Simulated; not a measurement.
The input, for the program:

```yaml
crystal:
  periodic: [false, false, false]
  atoms:
    - {symbol: Be, position_ang: [0.000000, 0.000000, 3.235000]}
    - {symbol: Mg, position_ang: [0.000000, 0.000000, 3.235000]}
basis:
  gaussian: {orbitals: cc-pVDZ}
total_charge: -1
magnetization: {spin_polarized: false, initial_magnetization: 1}
correlation: {method: bccd_t, electrons: all}
```

```sh
$ dft run in.yaml --threads 1 --pin off --events-out ev --progress --plain --max-ram 2393MiB
```

Problem. One thing in this input was set wrong on purpose, beside settings that are merely unusual. What is the gravest fault, and what does the program do?

Solution. Atoms on top of each other. How the run ends: refused.
```
Error: two nuclei lie on one point
```

Timing: the BCCD(T)/cc-pVDZ run behind this (2 atoms in its input) lasted 0.03 s of wall time on one thread of Arm Neoverse V1. The host was shared, and the program was a development build.
